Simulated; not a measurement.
Input file:

```yaml
crystal:
  periodic: [false, false, false]
  atoms:
    - {symbol: P, position_ang: [0.000000, 0.000000, 0.000000]}
    - {symbol: P, position_ang: [0.000000, 0.000000, 3.701000]}
basis:
  gaussian: {orbitals: 6-31G}
total_charge: 1
magnetization: {spin_polarized: false, initial_magnetization: 1}
hamiltonian: {pseudopotentials: {relativity: scalar}}
correlation: {method: sc_nevpt2, electrons: outside_noble_gas, active_space: {window: {electrons: 1, orbitals: 3}, states: [{multiplicity: 2, weights: [1, 1, 1, 0.5]}], root: 3}}
```

```sh
$ dft run in.yaml --threads 1 --pin off --events-out ev --progress --plain --max-ram 2393MiB
```

Log:

```
483 factors; integrals over basis functions are off by at most 2.7e-8 eV
mean field evaluation 1: about -18563.7848 eV, gradient 2.7e0 eV
mean field evaluation 2: about -18563.7859 eV, gradient 2.7e0 eV
mean field evaluation 4: about -18563.8388 eV, gradient 1.4e-1 eV
mean field evaluation 8: about -18563.8389 eV, gradient 1.2e-2 eV
mean field evaluation 16: about -18567.2719 eV, gradient 5.8e0 eV
mean field evaluation 32: about -18563.8389 eV, gradient 5.4e-7 eV
mean field evaluation 64: about -18566.1711 eV, gradient 5.2e-6 eV
mean field evaluation 96: about -18565.9440 eV, gradient 7.8e-6 eV
mean field evaluation 128: about -18567.6190 eV, gradient 1.9e-1 eV
mean field evaluation 160: about -18567.6697 eV, gradient 3.9e-3 eV
mean field evaluation 192: about -18567.6550 eV, gradient 1.7e-2 eV
mean field evaluation 224: about -18567.6191 eV, gradient 6.0e-4 eV
mean field evaluation 256: about -18565.8006 eV, gradient 8.6e-2 eV
mean field evaluation 288: about -18566.8666 eV, gradient 3.9e-6 eV
mean field evaluation 320: about -18563.8321 eV, gradient 7.6e-1 eV
mean field -18567.65529776 eV, -682.3487465839 hartree, gradient 9.4e-7 eV, S^2 0.750000; 25 other end points of the search recorded, 0 dependent functions left out
reference -18566.86659526 eV, -682.3197623016 hartree; 15, 14 occupied and 11, 12 virtual orbitals, 483 factors
Error: 4 states are sought, and the space of determinants holds 3 states of this symmetry and spin
```

The run gave no result to rely on (stopped by an error).

Ran on 1 thread of Arm Neoverse V1, shared host: 1.4 s wall, 0.16 GiB peak host memory.
